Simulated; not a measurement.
Input for the program: R-CCSD(T)/aug-cc-pV(D+d)Z on CH4 (SMILES C) with ghost functions, monomers drawn apart or pushed together. Files ending in .json are basis or fitting sets from the Basis Set Exchange.

Input:
```yaml
crystal:
  periodic: [false, false, false]
  atoms:
    - {symbol: C, position_ang: [0.19161950, -0.02034643, 0.48587201]}
    - {symbol: H, position_ang: [-0.76427606, -0.21949003, 0.96821516]}
    - {symbol: H, position_ang: [0.06408628, -0.05296463, -0.59477685]}
    - {symbol: H, position_ang: [0.54676391, 0.97079240, 0.76888363]}
    - {symbol: H, position_ang: [0.91561980, -0.78158282, 0.77782672]}
basis:
  gaussian:
    orbitals: aug-cc-pV_D+d_Z.json
    ghost_atoms:
      - {symbol: O, position_ang: [1.01464132, 0.21369948, 3.54323598]}
      - {symbol: Si, position_ang: [-0.55002618, 0.07816981, 4.05438259]}
      - {symbol: H, position_ang: [1.17891119, 0.18430051, 2.59723497]}
      - {symbol: H, position_ang: [-1.39935063, 1.17012462, 3.51642613]}
      - {symbol: H, position_ang: [-0.50443938, 0.15829715, 5.52765082]}
      - {symbol: H, position_ang: [-1.15332263, -1.21273650, 3.63843006]}
magnetization: {spin_polarized: false}
correlation: {method: ccsd_t, electrons: outside_noble_gas}
scf: {lower_state_search: off}
```

Output:

```
Functional definition: HF
[...]
these checks for a lower state are left out or cut short: stability, starts, cluster_reference, orbital_swaps, neighbouring_geometries, increment
integrals: 0.35 GiB planned
1205 factors; integrals over basis functions are off by at most 1.9e-3 eV
mean field: 0.27 GiB planned
mean field evaluation 1: about -1092.4897 eV, gradient 2.4e1 eV
mean field evaluation 2: about -1092.4896 eV, gradient 2.4e1 eV
mean field evaluation 4: about -1093.8854 eV, gradient 1.5e0 eV
mean field evaluation 8: about -1093.8970 eV, gradient 1.9e-4 eV
mean field -1093.89703710 eV, -40.1999746435 hartree, gradient 1.1e-6 eV, S^2 0.000000; 0 other end points of the search recorded, 0 dependent functions left out
1 core orbitals not correlated
reference -1093.89703710 eV, -40.1999746435 hartree; 4, 4 occupied and 145, 145 virtual orbitals, 1205 factors
second order -4.58434713 eV of doubles, -0.00000000 eV of singles
coupled cluster: 1.04 GiB planned
cycle   1  -5.05730516 eV  change   -4.7e-1 eV  update   4.2e-2
cycle   2  -5.20687573 eV  change   -1.5e-1 eV  update   1.3e-2
cycle   3  -5.21786637 eV  change   -1.1e-2 eV  update   3.0e-3
cycle   4  -5.21814094 eV  change   -2.7e-4 eV  update   8.1e-4
cycle   5  -5.21812532 eV  change    1.6e-5 eV  update   2.1e-4
cycle   6  -5.21815851 eV  change   -3.3e-5 eV  update   6.1e-5
cycle   7  -5.21817548 eV  change   -1.7e-5 eV  update   1.5e-5
cycle   8  -5.21818085 eV  change   -5.4e-6 eV  update   4.2e-6
perturbative correction -0.12361886 eV, -0.0045429092 hartree
Total energy: -1099.23883681 eV, -40.3962821619 hartree
Checks for a lower state left out: stability, starts, cluster_reference, orbital_swaps, neighbouring_geometries, increment
```

The run converged.

Cost: about 18 core-seconds (a rough figure).
